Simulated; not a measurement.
**Molecular dynamics of BH$_{4}$NO**

Input:

```yaml
crystal:
  periodic: [false, false, false]
  atoms:
    - { symbol: B, position_ang: [0.033754, -0.037035, -0.120324] }
    - { symbol: H, position_ang: [-0.127699, 0.537122, 0.949343] }
    - { symbol: "N", position_ang: [1.296967, 0.019469, -0.750906] }
    - { symbol: H, position_ang: [1.489727, -0.436783, -1.643324] }
    - { symbol: H, position_ang: [2.088769, 0.521665, -0.356632] }
    - { symbol: O, position_ang: [-0.987019, -0.743104, -0.735651] }
    - { symbol: H, position_ang: [-1.801498, -0.708034, -0.209006] }
basis:
  gaussian: { orbitals: def2-SVP }
hamiltonian:
  xc: revpbe
  dispersion: d4
md:
  timestep: 0.25
  n_steps: 166
  ensemble: nve
  temperature: 400.0
  initial_velocities: maxwell_boltzmann
  seed: 6980
  masses: [{ species: H, mass: 2.014 }]
```

Command:

```bash
$ dft run input.yaml --threads 1 --pin off --max-ram 2048MiB --backend cpu --events-out ev --progress --plain --runs-dir out
```

It starts from a relaxed structure.

Output, in part (one step line in 3, the closing report, with atoms numbered from 0):

```
md step     0: t =     0.00 fs  T =   400.0 K  F+E_penalty+E_count = -4276.65922004 eV  E_kin = 0.258520 eV  conserved = -4276.40070004 eV  (26 SCF iters)
md step     3: t =     0.75 fs  T =   385.2 K  F+E_penalty+E_count = -4276.64961094 eV  E_kin = 0.248933 eV  conserved = -4276.40067783 eV  (29 SCF iters)
md step     6: t =     1.50 fs  T =   345.6 K  F+E_penalty+E_count = -4276.62395365 eV  E_kin = 0.223335 eV  conserved = -4276.40061875 eV  (29 SCF iters)
md step     9: t =     2.25 fs  T =   293.9 K  F+E_penalty+E_count = -4276.59047582 eV  E_kin = 0.189926 eV  conserved = -4276.40055020 eV  (29 SCF iters)
md step    12: t =     3.00 fs  T =   244.7 K  F+E_penalty+E_count = -4276.55867812 eV  E_kin = 0.158174 eV  conserved = -4276.40050383 eV  (29 SCF iters)
md step    15: t =     3.75 fs  T =   208.2 K  F+E_penalty+E_count = -4276.53505253 eV  E_kin = 0.134557 eV  conserved = -4276.40049533 eV  (29 SCF iters)
md step    18: t =     4.50 fs  T =   186.3 K  F+E_penalty+E_count = -4276.52091140 eV  E_kin = 0.120395 eV  conserved = -4276.40051678 eV  (26 SCF iters)
md step    21: t =     5.25 fs  T =   174.6 K  F+E_penalty+E_count = -4276.51336910 eV  E_kin = 0.112822 eV  conserved = -4276.40054699 eV  (29 SCF iters)
md step    24: t =     6.00 fs  T =   166.6 K  F+E_penalty+E_count = -4276.50822595 eV  E_kin = 0.107659 eV  conserved = -4276.40056647 eV  (29 SCF iters)
md step    27: t =     6.75 fs  T =   158.0 K  F+E_penalty+E_count = -4276.50269932 eV  E_kin = 0.102133 eV  conserved = -4276.40056586 eV  (29 SCF iters)
md step    30: t =     7.50 fs  T =   148.9 K  F+E_penalty+E_count = -4276.49679770 eV  E_kin = 0.096251 eV  conserved = -4276.40054671 eV  (29 SCF iters)
md step    33: t =     8.25 fs  T =   143.2 K  F+E_penalty+E_count = -4276.49309028 eV  E_kin = 0.092569 eV  conserved = -4276.40052108 eV  (29 SCF iters)
md step    36: t =     9.00 fs  T =   146.2 K  F+E_penalty+E_count = -4276.49500093 eV  E_kin = 0.094493 eV  conserved = -4276.40050759 eV  (26 SCF iters)
md step    39: t =     9.75 fs  T =   160.5 K  F+E_penalty+E_count = -4276.50422601 eV  E_kin = 0.103704 eV  conserved = -4276.40052172 eV  (29 SCF iters)
md step    42: t =    10.50 fs  T =   182.8 K  F+E_penalty+E_count = -4276.51870171 eV  E_kin = 0.118139 eV  conserved = -4276.40056272 eV  (29 SCF iters)
md step    45: t =    11.25 fs  T =   204.4 K  F+E_penalty+E_count = -4276.53273553 eV  E_kin = 0.132124 eV  conserved = -4276.40061148 eV  (29 SCF iters)
md step    48: t =    12.00 fs  T =   215.1 K  F+E_penalty+E_count = -4276.53964198 eV  E_kin = 0.139001 eV  conserved = -4276.40064121 eV  (29 SCF iters)
md step    51: t =    12.75 fs  T =   208.5 K  F+E_penalty+E_count = -4276.53541756 eV  E_kin = 0.134784 eV  conserved = -4276.40063326 eV  (29 SCF iters)
md step    54: t =    13.50 fs  T =   186.7 K  F+E_penalty+E_count = -4276.52123811 eV  E_kin = 0.120649 eV  conserved = -4276.40058910 eV  (29 SCF iters)
md step    57: t =    14.25 fs  T =   158.9 K  F+E_penalty+E_count = -4276.50322549 eV  E_kin = 0.102695 eV  conserved = -4276.40053082 eV  (29 SCF iters)
md step    60: t =    15.00 fs  T =   137.6 K  F+E_penalty+E_count = -4276.48941904 eV  E_kin = 0.088930 eV  conserved = -4276.40048908 eV  (22 SCF iters)
md step    63: t =    15.75 fs  T =   131.7 K  F+E_penalty+E_count = -4276.48560843 eV  E_kin = 0.085125 eV  conserved = -4276.40048367 eV  (23 SCF iters)
md step    66: t =    16.50 fs  T =   142.6 K  F+E_penalty+E_count = -4276.49264206 eV  E_kin = 0.092131 eV  conserved = -4276.40051109 eV  (23 SCF iters)
md step    69: t =    17.25 fs  T =   164.4 K  F+E_penalty+E_count = -4276.50682042 eV  E_kin = 0.106269 eV  conserved = -4276.40055104 eV  (30 SCF iters)
md step    72: t =    18.00 fs  T =   188.8 K  F+E_penalty+E_count = -4276.52260154 eV  E_kin = 0.122019 eV  conserved = -4276.40058294 eV  (29 SCF iters)
md step    75: t =    18.75 fs  T =   208.7 K  F+E_penalty+E_count = -4276.53547924 eV  E_kin = 0.134883 eV  conserved = -4276.40059581 eV  (26 SCF iters)
md step    78: t =    19.50 fs  T =   221.3 K  F+E_penalty+E_count = -4276.54358340 eV  E_kin = 0.142994 eV  conserved = -4276.40058892 eV  (30 SCF iters)
md step    81: t =    20.25 fs  T =   227.9 K  F+E_penalty+E_count = -4276.54785797 eV  E_kin = 0.147290 eV  conserved = -4276.40056846 eV  (29 SCF iters)
md step    84: t =    21.00 fs  T =   233.0 K  F+E_penalty+E_count = -4276.55115384 eV  E_kin = 0.150607 eV  conserved = -4276.40054671 eV  (29 SCF iters)
md step    87: t =    21.75 fs  T =   241.2 K  F+E_penalty+E_count = -4276.55642982 eV  E_kin = 0.155890 eV  conserved = -4276.40054025 eV  (29 SCF iters)
md step    90: t =    22.50 fs  T =   253.6 K  F+E_penalty+E_count = -4276.56449171 eV  E_kin = 0.163931 eV  conserved = -4276.40056065 eV  (29 SCF iters)
md step    93: t =    23.25 fs  T =   265.9 K  F+E_penalty+E_count = -4276.57247978 eV  E_kin = 0.171876 eV  conserved = -4276.40060369 eV  (26 SCF iters)
md step    96: t =    24.00 fs  T =   269.1 K  F+E_penalty+E_count = -4276.57455831 eV  E_kin = 0.173912 eV  conserved = -4276.40064653 eV  (29 SCF iters)
md step    99: t =    24.75 fs  T =   254.3 K  F+E_penalty+E_count = -4276.56504039 eV  E_kin = 0.164380 eV  conserved = -4276.40066056 eV  (29 SCF iters)
md step   102: t =    25.50 fs  T =   219.1 K  F+E_penalty+E_count = -4276.54220647 eV  E_kin = 0.141575 eV  conserved = -4276.40063157 eV  (29 SCF iters)
md step   105: t =    26.25 fs  T =   169.6 K  F+E_penalty+E_count = -4276.51015999 eV  E_kin = 0.109588 eV  conserved = -4276.40057167 eV  (28 SCF iters)
md step   108: t =    27.00 fs  T =   118.7 K  F+E_penalty+E_count = -4276.47719503 eV  E_kin = 0.076684 eV  conserved = -4276.40051125 eV  (23 SCF iters)
md step   111: t =    27.75 fs  T =    79.2 K  F+E_penalty+E_count = -4276.45167058 eV  E_kin = 0.051193 eV  conserved = -4276.40047803 eV  (22 SCF iters)
md step   114: t =    28.50 fs  T =    58.5 K  F+E_penalty+E_count = -4276.43829894 eV  E_kin = 0.037821 eV  conserved = -4276.40047809 eV  (23 SCF iters)
md step   117: t =    29.25 fs  T =    56.8 K  F+E_penalty+E_count = -4276.43719829 eV  E_kin = 0.036699 eV  conserved = -4276.40049893 eV  (22 SCF iters)
md step   120: t =    30.00 fs  T =    69.6 K  F+E_penalty+E_count = -4276.44550001 eV  E_kin = 0.044976 eV  conserved = -4276.40052437 eV  (28 SCF iters)
md step   123: t =    30.75 fs  T =    91.3 K  F+E_penalty+E_count = -4276.45955272 eV  E_kin = 0.059007 eV  conserved = -4276.40054538 eV  (28 SCF iters)
md step   126: t =    31.50 fs  T =   117.2 K  F+E_penalty+E_count = -4276.47628741 eV  E_kin = 0.075728 eV  conserved = -4276.40055914 eV  (28 SCF iters)
md step   129: t =    32.25 fs  T =   144.1 K  F+E_penalty+E_count = -4276.49370802 eV  E_kin = 0.093143 eV  conserved = -4276.40056499 eV  (28 SCF iters)
md step   132: t =    33.00 fs  T =   170.8 K  F+E_penalty+E_count = -4276.51097488 eV  E_kin = 0.110411 eV  conserved = -4276.40056412 eV  (29 SCF iters)
md step   135: t =    33.75 fs  T =   197.4 K  F+E_penalty+E_count = -4276.52812012 eV  E_kin = 0.127557 eV  conserved = -4276.40056326 eV  (28 SCF iters)
md step   138: t =    34.50 fs  T =   223.7 K  F+E_penalty+E_count = -4276.54512535 eV  E_kin = 0.144554 eV  conserved = -4276.40057178 eV  (29 SCF iters)
md step   141: t =    35.25 fs  T =   247.6 K  F+E_penalty+E_count = -4276.56063427 eV  E_kin = 0.160040 eV  conserved = -4276.40059452 eV  (29 SCF iters)
md step   144: t =    36.00 fs  T =   264.3 K  F+E_penalty+E_count = -4276.57144238 eV  E_kin = 0.170820 eV  conserved = -4276.40062206 eV  (28 SCF iters)
md step   147: t =    36.75 fs  T =   268.0 K  F+E_penalty+E_count = -4276.57384093 eV  E_kin = 0.173207 eV  conserved = -4276.40063389 eV  (29 SCF iters)
md step   150: t =    37.50 fs  T =   256.4 K  F+E_penalty+E_count = -4276.56634645 eV  E_kin = 0.165732 eV  conserved = -4276.40061456 eV  (29 SCF iters)
md step   153: t =    38.25 fs  T =   233.8 K  F+E_penalty+E_count = -4276.55168697 eV  E_kin = 0.151118 eV  conserved = -4276.40056921 eV  (29 SCF iters)
md step   156: t =    39.00 fs  T =   209.7 K  F+E_penalty+E_count = -4276.53605141 eV  E_kin = 0.135529 eV  conserved = -4276.40052258 eV  (29 SCF iters)
md step   159: t =    39.75 fs  T =   193.9 K  F+E_penalty+E_count = -4276.52580375 eV  E_kin = 0.125304 eV  conserved = -4276.40049976 eV  (22 SCF iters)
md step   162: t =    40.50 fs  T =   191.3 K  F+E_penalty+E_count = -4276.52415385 eV  E_kin = 0.123647 eV  conserved = -4276.40050681 eV  (22 SCF iters)
md step   165: t =    41.25 fs  T =   200.7 K  F+E_penalty+E_count = -4276.53025412 eV  E_kin = 0.129723 eV  conserved = -4276.40053066 eV  (29 SCF iters)
md step   166: t =    41.50 fs  T =   205.7 K  F+E_penalty+E_count = -4276.53346753 eV  E_kin = 0.132928 eV  conserved = -4276.40053920 eV  (26 SCF iters)
Total energy: -4276.53350424 eV, -157.1597075423 hartree
Atom 0 at    -0.003903    -0.036063    -0.121532 Å, force     2.687068     0.315040    -0.612826 eV/Å
Atom 1 at    -0.118707     0.539537     0.945118 Å, force    -0.247755     0.037627     0.114902 eV/Å
Atom 2 at     1.327073    -0.009038    -0.737168 Å, force    -0.885199     0.703585     0.980744 eV/Å
Atom 3 at     1.455666    -0.397773    -1.675692 Å, force     0.225185     0.136163     0.116392 eV/Å
Atom 4 at     2.071161     0.641600    -0.386524 Å, force    -0.818197    -0.854995    -0.554764 eV/Å
Atom 5 at    -0.990228    -0.740245    -0.746740 Å, force    -0.278748    -0.128539    -0.068314 eV/Å
Atom 6 at    -1.740588    -0.699067    -0.143494 Å, force    -0.682354    -0.208882     0.023866 eV/Å
Dipole moment:     0.032954     0.098479     0.021317 e Å
```

The run went to its last step. The conserved energy stayed within 0.033 meV per atom of its start (net change 0.023 meV per atom), so the integration is sound. A run of 0.042 ps of so small a system gives no equilibrium averages.

The same pairs are bonded in the first frame and the last. Pairs count as bonded within 1.25 times the sum of covalent radii (0.12 Å more for H–H).

Last frame:

```xyz
7
Properties=species:S:1:pos:R:3
B -0.004 -0.036 -0.121
H -0.119 0.539 0.945
N 1.327 -0.009 -0.737
H 1.456 -0.398 -1.676
H 2.071 0.642 -0.387
O -0.990 -0.740 -0.747
H -1.741 -0.699 -0.143
```

Time of the run: 5.1 min on 1 thread of Arm Neoverse N1, with other jobs on the host, peak memory 0.1 GiB.
